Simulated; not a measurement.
Input file:

```yaml
crystal:
  periodic: [false, false, false]
  atoms:
    - {symbol: Cu, position_ang: [0.000000, 0.000000, 0.000000]}
    - {symbol: F, position_ang: [0.000000, 0.000000, 1.764798]}
basis:
  gaussian: {orbitals: def2-SVP}
total_charge: 1
magnetization: {spin_polarized: true, initial_magnetization: 1}
correlation: {method: ccsdt_q, electrons: outside_noble_gas}
```

```sh
$ dft run in.yaml --threads 1 --pin off --events-out ev --progress --plain --max-ram 2393MiB
```

Log:

```
791 factors; integrals over basis functions are off by at most 1.4e-7 eV
mean field evaluation 1: about -47276.2075 eV, gradient 5.7e1 eV
mean field evaluation 2: about -47276.3071 eV, gradient 5.6e1 eV
mean field evaluation 4: about -47285.6862 eV, gradient 3.6e0 eV
mean field evaluation 8: about -47285.8416 eV, gradient 5.1e-1 eV
mean field evaluation 16: about -47285.8502 eV, gradient 2.5e-6 eV
mean field evaluation 32: about -47286.5890 eV, gradient 1.5e-1 eV
mean field evaluation 64: about -47275.4018 eV, gradient 4.1e1 eV
mean field evaluation 96: about -47283.5382 eV, gradient 5.7e-6 eV
mean field evaluation 128: about -47286.5879 eV, gradient 6.3e-2 eV
mean field evaluation 160: about -47283.5130 eV, gradient 1.4e0 eV
...
cycle  19  -11.31540835 eV  change   -2.7e-5 eV  update   3.1e-5
cycle  20  -11.31542444 eV  change   -1.6e-5 eV  update   2.0e-5
cycle  21  -11.31543761 eV  change   -1.3e-5 eV  update   1.4e-5
cycle  22  -11.31546263 eV  change   -2.5e-5 eV  update   7.2e-6
cycle  23  -11.31546415 eV  change   -1.5e-6 eV  update   5.0e-6
cycle  24  -11.31545723 eV  change    6.9e-6 eV  update   3.5e-6
cycle  25  -11.31545955 eV  change   -2.3e-6 eV  update   2.5e-6
cycle  26  -11.31545428 eV  change    5.3e-6 eV  update   1.8e-6
cycle  27  -11.31545154 eV  change    2.7e-6 eV  update   1.2e-6
cycle  28  -11.31545186 eV  change   -3.2e-7 eV  update   6.6e-7
perturbative correction -0.03412619 eV, -0.0012541145 hartree
Total energy: -47297.93865199 eV, -1738.1671857664 hartree
```

Ran on 1 thread of Arm Neoverse V2, shared host: 61 s wall, 0.47 GiB peak host memory.
